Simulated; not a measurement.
Interaction energy ladder

The pair of CH2O (SMILES C=O, atoms 1–4) and CH3Cl (SMILES CCl, atoms 5–9), both closed shells, in one local arrangement (a lower one may exist), relaxed at PBE0-D4/def2-TZVP:

```xyz
9
angstrom
C 0.0360 -0.0698 -1.9444
O -1.0000 -0.5317 -1.5570
H 0.9359 -0.6953 -2.0994
H 0.1480 1.0065 -2.1769
C -0.1492 0.0028 1.6197
Cl 1.3216 0.6510 0.8621
H -0.6159 0.7996 2.1934
H 0.1375 -0.8189 2.2711
H -0.8140 -0.3443 0.8315
```

Program: an electronic-structure code. Basis: def2-TZVPPD, with def2-QZVPPD for the basis limit. Cores are frozen in the correlated methods. B3LYP uses VWN-RPA correlation. Extrapolation: Hartree–Fock as exp(−7.88 √X), correlation as X^−2.97. Interaction energies count from these two fragments, frozen as in the pair, with the counterpoise correction; negative means bound.

Task: What is the interaction energy by CCSD(T) at an estimated basis limit (MP2 extrapolated from triple and quadruple zeta, plus CCSD(T) − MP2 in triple zeta)? (To be estimated.)

Result: The calculation gives: -3.27 kcal/mol. Hartree–Fock alone gives -0.82 kcal/mol at the basis limit. It counts from the two fragments frozen as in the pair.

The same quantity by other methods in triple zeta, and each one's difference from that estimate:
| method | E_int (kcal/mol) | difference |
| --- | --- | --- |
| PBE-D4 | -3.63 | -0.37 |
| revPBE-D4 | -3.19 | 0.07 |
| BLYP-D4 | -3.34 | -0.08 |
| r2SCAN-D4 | -3.64 | -0.37 |
| B97M-V | -3.54 | -0.27 |
| PBE0-D4 | -3.44 | -0.18 |
| B3LYP-D4 | -3.42 | -0.16 |
| HSE06-D4 | -3.42 | -0.16 |
| wB97X-V | -3.28 | -0.02 |
| wB97M-V | -3.32 | -0.05 |
| B2PLYP | -2.17 | 1.10 |
| HF | -0.80 | 2.47 |
| MP2 | -3.00 | 0.27 |
| CCSD | -2.35 | 0.91 |
| CCSD(T) | -2.73 | 0.53 |
Differences are method less estimate.

Task: Which atoms make the shortest contact between the fragments?

Result: O2 and H9, 2.40 Å apart.

Basis-set superposition shift (counterpoise-corrected less uncorrected): CCSD(T) 0.60; MP2 0.58; HF 0.05; PBE0-D4 0.06; wB97M-V 0.06 kcal/mol.

No T1 diagnostic of these runs exceeds 0.016.

For scale, one of the runs: CCSD(T)/def2-TZVPPD, 250 basis functions (an equivalent command: `dft run in.yaml --threads 4`). Hardware: 4 CPU threads, shared host. Wall time 31 s; peak host memory 6 GiB.
